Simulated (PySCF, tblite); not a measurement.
# C5H8: protonation, NMR shifts, part 4 of 4

tblite 0.8.0 and PySCF 2.14.0. Atoms count from 0.

### Step 26. Spectra of the species

Job settings and geometry (Å):

```
{"job": {"kind": "pa", "geom": {"xc": "PBE0", "basis": "def2-SVP", "d3": "d3bj", "grid": 1}, "hess": 1, "level": {"xc": "wB97X", "basis": "def2-TZVP", "d3": "d3bj"}, "spectra": true}, "charge": 0, "multiplicity": 1}
C     -2.618143     0.538153     0.206765
C     -1.520826    -0.135363    -0.167582
C     -0.168862     0.193377     0.248964
C      0.924830    -0.487714    -0.131766
C      2.322134    -0.174352     0.277854
H     -3.613502     0.247480    -0.136571
H     -2.552432     1.404922     0.871913
H     -1.626095    -0.999291    -0.835419
H     -0.054617     1.056530     0.917495
H      0.790004    -1.347955    -0.800823
H      2.364739     0.695527     0.949529
H      2.788144    -1.030355     0.795057
H      2.956756     0.038546    -0.599355
```

The log of the run:

```text
nmr C=C/C=C/C +0: GIAO PBE0/pcSseg-1 NMR shielding, non-relativistic, gas phase
nmr C/C=C/[CH+]C +1: GIAO PBE0/pcSseg-1 NMR shielding, non-relativistic, gas phase
nmr [CH2+]/C=C/CC +1: GIAO PBE0/pcSseg-1 NMR shielding, non-relativistic, gas phase
```

This step only lists the spectra that were run on the species above.

### Step 27. Single point (C₅H₈): HSE06/6-311++G(2d,2p)

Geometry: PBE0-D3(BJ)/def2-SVP.

The job, as its differences from that of step 26:

```diff
@@ -1,2 +1,2 @@
-{"job": {"kind": "pa", "geom": {"xc": "PBE0", "basis": "def2-SVP", "d3": "d3bj", "grid": 1}, "hess": 1, "level": {"xc": "wB97X", "basis": "def2-TZVP", "d3": "d3bj"}, "spectra": true}, "charge": 0, "multiplicity": 1}
+{"job": {"kind": "sp", "xc": "HSE06", "basis": "6-311++G(2d,2p)", "grid": 2, "scf": {"guess": "1e", "max_cycle": 100, "fallback": true}}, "charge": 0, "multiplicity": 1}
 C     -2.618143     0.538153     0.206765
```

The log of the run:

```text
final grid: 99016 points
cycle   1  E = -143.6921911343  dE = -1.257e+01  |g| = 8.118e+00  |ddm| = 4.706e+03
cycle   2  E = -138.4985949037  dE =  5.194e+00  |g| = 1.299e+01  |ddm| = 4.688e+03
cycle   3  E = -173.3905635387  dE = -3.489e+01  |g| = 6.681e+00  |ddm| = 9.513e+01
cycle   4  E = -178.7753551716  dE = -5.385e+00  |g| = 5.993e+00  |ddm| = 3.721e+01
cycle   5  E = -171.9196603257  dE =  6.856e+00  |g| = 6.055e+00  |ddm| = 1.098e+02
cycle   6  E = -194.8104618285  dE = -2.289e+01  |g| = 9.467e-01  |ddm| = 1.088e+02
cycle   7  E = -195.0636056885  dE = -2.531e-01  |g| = 5.491e-01  |ddm| = 7.077e+00
cycle   8  E = -195.1249406976  dE = -6.134e-02  |g| = 2.237e-01  |ddm| = 9.727e-01
cycle   9  E = -195.1359805921  dE = -1.104e-02  |g| = 7.484e-02  |ddm| = 2.245e-01
cycle  10  E = -195.1374903674  dE = -1.510e-03  |g| = 1.687e-02  |ddm| = 8.191e-02
cycle  11  E = -195.1375681630  dE = -7.780e-05  |g| = 5.736e-03  |ddm| = 3.822e-02
cycle  12  E = -195.1375683865  dE = -2.234e-07  |g| = 5.685e-03  |ddm| = 1.256e-02
cycle  13  E = -195.1375769821  dE = -8.596e-06  |g| = 5.583e-04  |ddm| = 5.189e-03
cycle  14  E = -195.1375770672  dE = -8.510e-08  |g| = 5.335e-05  |ddm| = 1.050e-03
cycle  15  E = -195.1375770680  dE = -7.166e-10  |g| = 1.265e-05  |ddm| = 1.129e-04
converged SCF energy = -195.1375770680
```

Wall time 22 s (1 thread of Arm Neoverse V2, shared host); peak memory 0.68 GiB.

### Step 28. Single point (C₅H₉+, C/C=C/[CH+]C): HSE06/6-311++G(2d,2p)

Geometry: PBE0-D3(BJ)/def2-SVP.

Job settings and geometry (Å):

```
{"job": {"kind": "sp", "xc": "HSE06", "basis": "6-311++G(2d,2p)", "grid": 2, "scf": {"guess": "1e", "max_cycle": 100, "fallback": true}}, "charge": 1, "multiplicity": 1}
C     -2.625752     0.699917     0.014499
C     -1.383079     0.003452    -0.280156
C     -0.140875     0.302592     0.256357
C      0.962086    -0.449088    -0.116393
C      2.322638    -0.255932     0.360989
H     -3.375372    -0.035298     0.367638
H     -2.523721     1.520300     0.734580
H     -1.437505    -0.832321    -0.992496
H     -0.031779     1.126215     0.969482
H      0.797762    -1.265151    -0.834715
H      2.439935     0.574684     1.066890
H      2.678333    -1.201763     0.816077
H      2.995384    -0.124305    -0.509113
H     -3.061506     1.071126    -0.934325
```

The log of the run:

```text
final grid: 104392 points
cycle   1  E = -149.6939349876  dE = -1.897e+01  |g| = 8.045e+00  |ddm| = 2.929e+02
cycle   2  E = -133.1219509601  dE =  1.657e+01  |g| = 1.347e+01  |ddm| = 3.199e+02
cycle   3  E = -163.3954931302  dE = -3.027e+01  |g| = 8.289e+00  |ddm| = 1.873e+02
cycle   4  E = -193.1077872378  dE = -2.971e+01  |g| = 2.772e+00  |ddm| = 1.492e+01
cycle   5  E = -195.0624620938  dE = -1.955e+00  |g| = 1.254e+00  |ddm| = 4.714e+00
cycle   6  E = -195.3900821124  dE = -3.276e-01  |g| = 5.889e-01  |ddm| = 2.527e+00
cycle   7  E = -195.4654556929  dE = -7.537e-02  |g| = 1.923e-01  |ddm| = 6.686e-01
cycle   8  E = -195.4739615546  dE = -8.506e-03  |g| = 4.651e-02  |ddm| = 2.851e-01
cycle   9  E = -195.4744892895  dE = -5.277e-04  |g| = 6.137e-03  |ddm| = 5.804e-02
cycle  10  E = -195.4744987150  dE = -9.425e-06  |g| = 1.521e-03  |ddm| = 1.148e-02
cycle  11  E = -195.4744989074  dE = -1.924e-07  |g| = 1.266e-03  |ddm| = 3.139e-03
cycle  12  E = -195.4744994037  dE = -4.963e-07  |g| = 1.782e-04  |ddm| = 1.414e-03
cycle  13  E = -195.4744994132  dE = -9.458e-09  |g| = 1.712e-05  |ddm| = 3.318e-04
converged SCF energy = -195.4744994132
```

Run time: 22 s. Hardware: 1 thread of Arm Neoverse V2, shared host; peak memory 0.72 GiB.

### Step 29. Single point (C₅H₉+, [CH2+]/C=C/CC): HSE06/6-311++G(2d,2p)

Geometry: PBE0-D3(BJ)/def2-SVP.

Job settings and geometry (Å):

```
{"job": {"kind": "sp", "xc": "HSE06", "basis": "6-311++G(2d,2p)", "grid": 2, "scf": {"guess": "1e", "max_cycle": 100, "fallback": true}}, "charge": 1, "multiplicity": 1}
C     -2.548707     0.628468     0.053665
C     -1.508901    -0.218726    -0.205123
C     -0.247384     0.052197     0.348089
C      0.932327    -0.771445     0.194709
C      2.282479    -0.061140     0.225455
H     -3.543512     0.461062    -0.372933
H     -2.420229     1.509962     0.692229
H     -1.644195    -1.093090    -0.849536
H     -0.157937     0.945040     0.985997
H      0.822689    -1.495124    -0.628859
H      2.376134     0.604144     1.095894
H      3.089294    -0.803191     0.275294
H      2.423559     0.533270    -0.688303
H      0.843257    -1.395050     1.127189
```

The log of the run:

```text
final grid: 104392 points
cycle   1  E = -141.4837019762  dE = -8.012e+00  |g| = 8.446e+00  |ddm| = 1.219e+03
cycle   2  E = -140.3182385626  dE =  1.165e+00  |g| = 1.282e+01  |ddm| = 1.211e+03
cycle   3  E = -176.5330098963  dE = -3.621e+01  |g| = 5.848e+00  |ddm| = 6.764e+01
cycle   4  E = -173.9639736315  dE =  2.569e+00  |g| = 6.057e+00  |ddm| = 3.418e+01
cycle   5  E = -170.7478387139  dE =  3.216e+00  |g| = 6.587e+00  |ddm| = 5.255e+01
cycle   6  E = -195.3608327194  dE = -2.461e+01  |g| = 5.571e-01  |ddm| = 4.719e+01
cycle   7  E = -195.3312178960  dE =  2.961e-02  |g| = 6.756e-01  |ddm| = 3.206e+00
cycle   8  E = -195.4482404552  dE = -1.170e-01  |g| = 9.163e-02  |ddm| = 7.381e-01
cycle   9  E = -195.4498520531  dE = -1.612e-03  |g| = 5.757e-02  |ddm| = 1.664e-01
cycle  10  E = -195.4505959320  dE = -7.439e-04  |g| = 2.546e-02  |ddm| = 7.666e-02
cycle  11  E = -195.4507750043  dE = -1.791e-04  |g| = 1.188e-02  |ddm| = 3.966e-02
cycle  12  E = -195.4508104501  dE = -3.545e-05  |g| = 2.296e-03  |ddm| = 1.351e-02
cycle  13  E = -195.4508118018  dE = -1.352e-06  |g| = 6.295e-04  |ddm| = 3.816e-03
cycle  14  E = -195.4508119048  dE = -1.030e-07  |g| = 1.271e-04  |ddm| = 9.565e-04
cycle  15  E = -195.4508119083  dE = -3.508e-09  |g| = 4.887e-05  |ddm| = 2.170e-04
converged SCF energy = -195.4508119083
```

Wall time 26 s (1 thread of Arm Neoverse V2, shared host); peak memory 0.73 GiB.

### Step 30. Protonation: HSE06/6-311++G(2d,2p)

This step combines the energies above: geometries from PBE0-D3(BJ)/def2-SVP, zero-point and thermal terms from PBE0-D3(BJ)/def2-SVP.

Job settings and geometry (Å):

```
{"job": {"kind": "pa", "geom": {"xc": "PBE0", "basis": "def2-SVP", "d3": "d3bj", "grid": 1}, "hess": 1, "level": {"xc": "HSE06", "basis": "6-311++G(2d,2p)", "scf": {"guess": "1e", "max_cycle": 100, "fallback": true}}}, "charge": 0, "multiplicity": 1}
C     -2.618143     0.538153     0.206765
C     -1.520826    -0.135363    -0.167582
C     -0.168862     0.193377     0.248964
C      0.924830    -0.487714    -0.131766
C      2.322134    -0.174352     0.277854
H     -3.613502     0.247480    -0.136571
H     -2.552432     1.404922     0.871913
H     -1.626095    -0.999291    -0.835419
H     -0.054617     1.056530     0.917495
H      0.790004    -1.347955    -0.800823
H      2.364739     0.695527     0.949529
H      2.788144    -1.030355     0.795057
H      2.956756     0.038546    -0.599355
```

Output (the driver's rows laid out field by field):

```text
protonation site by site, HSE06/6-311++G(2d,2p) // PBE0-D3(BJ)/def2-SVP

row 1
  formula                 C5H9
  charge                  1
  multiplicity            1
  smiles                  C/C=C/[CH+]C
  kept                    yes
  pieces                  1
  point_group             C2v
  atom                    0
  element                 C
  electronic              884.59
  enthalpy                861.78
  free_energy             831.39
  share_gas               1.0

row 2
  formula                 C5H9
  charge                  1
  multiplicity            1
  smiles                  [CH2+]/C=C/CC
  kept                    yes
  pieces                  1
  point_group             C1
  atom                    3
  element                 C
  electronic              822.4
  enthalpy                798.5
  free_energy             768.79
  share_gas               1.079e-11
```

Wall time 70 s (1 thread of Arm Neoverse V2, shared host); peak memory 0.73 GiB.

Energy given off on adding a proton (kJ/mol, gas phase, 298 K for the thermal columns):

| site | product | electronic | enthalpy | free energy |
| --- | --- | --- | --- | --- |
| C0 | C/C=C/[CH+]C | 884.6 | 861.8 | 831.4 |
| C3 | [CH2+]/C=C/CC | 822.4 | 798.5 | 768.8 |

### Step 31. Summary of results

What follows sums up all 4 parts.

| quantity | value |
| --- | --- |
| strongest single infrared mode (GFN2-xTB) | 3061 cm⁻¹, 149 km/mol |
| zero-point energy (GFN2-xTB) | 69.5 kcal/mol |
| point group | Cs |
| rotational constants (main isotopes) | 28.64, 2.16, 2.03 GHz |
| proton affinity (−ΔH), C0 (wB97X-D3(BJ)/def2-TZVP) | 864.8 kJ/mol |
| proton affinity (−ΔH), C3 (wB97X-D3(BJ)/def2-TZVP) | 807.2 kJ/mol |
| $^{13}$C shifts against TMS (PBE0/pcSseg-1) | 145.6, 140.2, 139.0, 122.2, 21.5 ppm |
| $^{1}$H shifts against TMS (PBE0/pcSseg-1, means over atoms taken as alike) | 6.36, 6.17, 5.78, 5.30, 5.21, 1.88 ppm |
| proton affinity (−ΔH), C0 (HSE06/6-311++G(2d,2p)) | 861.8 kJ/mol |
| proton affinity (−ΔH), C3 (HSE06/6-311++G(2d,2p)) | 798.5 kJ/mol |

**Reading.** No mode is imaginary among the 33: a minimum at this level. The strongest single mode, at 3061 cm⁻¹, is spread over several atoms, H8, H7, H9 among them. Unscaled tight-binding wavenumbers are off by several per cent, some by more. Its intensities can rank the bands wrongly. Over 3 steps the energy fell by 0.046 eV; of the close pairs, C0–H6 changed most, 1.078 to 1.095 Å (PBE0/def2-SVP). At wB97X-D3(BJ)/def2-TZVP the proton affinity (−ΔH) runs from 807.2 kJ/mol (C3) to 864.8 kJ/mol (C0). At HSE06/6-311++G(2d,2p) the proton affinity (−ΔH) runs from 798.5 kJ/mol (C3) to 861.8 kJ/mol (C0).
